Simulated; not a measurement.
in.yaml

```yaml
crystal:
  periodic: [false, false, false]
  atoms:
    - {symbol: Si, position_ang: [0.000000, 0.000000, 0.000000]}
    - {symbol: O, position_ang: [0.000000, 0.000000, 2.082000]}
basis:
  gaussian: {orbitals: 6-31G}
magnetization: {spin_polarized: false, initial_magnetization: 2}
correlation: {method: fic_mrcisd_q, electrons: outside_noble_gas, active_space: {window: {electrons: 4, orbitals: 4}}}
```

```sh
$ dft run in.yaml --threads 1 --pin off --events-out ev --progress --plain --max-ram 2393MiB
```

Q: Roughly how long does this take on 1 thread of Arm Neoverse V2, shared host, and how much host memory?

A: 1.6 s wall and 0.13 GiB.

```
215 factors; integrals over basis functions are off by at most 2.1e-4 eV
mean field evaluation 1: about -9887.2652 eV, gradient 3.6e1 eV
mean field evaluation 2: about -9887.3209 eV, gradient 3.6e1 eV
mean field evaluation 4: about -9893.0079 eV, gradient 3.5e0 eV
mean field evaluation 8: about -9893.4226 eV, gradient 1.3e0 eV
mean field evaluation 16: about -9893.4375 eV, gradient 1.7e-5 eV
mean field evaluation 32: about -9894.8237 eV, gradient 2.4e-2 eV
mean field evaluation 64: about -9881.7712 eV, gradient 4.6e1 eV
mean field evaluation 96: about -9891.4231 eV, gradient 8.0e-5 eV
mean field evaluation 128: about -9885.5304 eV, gradient 3.0e1 eV
mean field evaluation 160: about -9891.4692 eV, gradient 3.9e0 eV
...
contracted CI cycle   5: correlation -3.36070108 eV, -0.1235034869 hartree, residual 3.18e-1 eV
contracted CI cycle   6: correlation -3.36345022 eV, -0.1236045156 hartree, residual 1.44e-1 eV
contracted CI cycle   7: correlation -3.36425887 eV, -0.1236342331 hartree, residual 7.75e-2 eV
contracted CI cycle   8: correlation -3.36444192 eV, -0.1236409602 hartree, residual 3.96e-2 eV
contracted CI cycle   9: correlation -3.36449632 eV, -0.1236429594 hartree, residual 2.29e-2 eV
contracted CI cycle  10: correlation -3.36451961 eV, -0.1236438150 hartree, residual 1.60e-2 eV
contracted CI cycle  11: correlation -3.36452683 eV, -0.1236440806 hartree, residual 6.54e-3 eV
contracted CI cycle  12: correlation -3.36452785 eV, -0.1236441178 hartree, residual 2.16e-3 eV
contracted CI cycle  13: correlation -3.36452797 eV, -0.1236441222 hartree, residual 8.59e-4 eV
contracted CI cycle  14: correlation -3.36452799 eV, -0.1236441230 hartree, residual 4.29e-4 eV
state -9895.17226828 eV, -363.6408736706 hartree; corrected -9898.82209845 eV, -363.7750024556 hartree
state -9895.59521099 eV, -363.6564165285 hartree; corrected -9898.83170935 eV, -363.7753556495 hartree
Total energy: -9898.83170935 eV, -363.7753556495 hartree
```
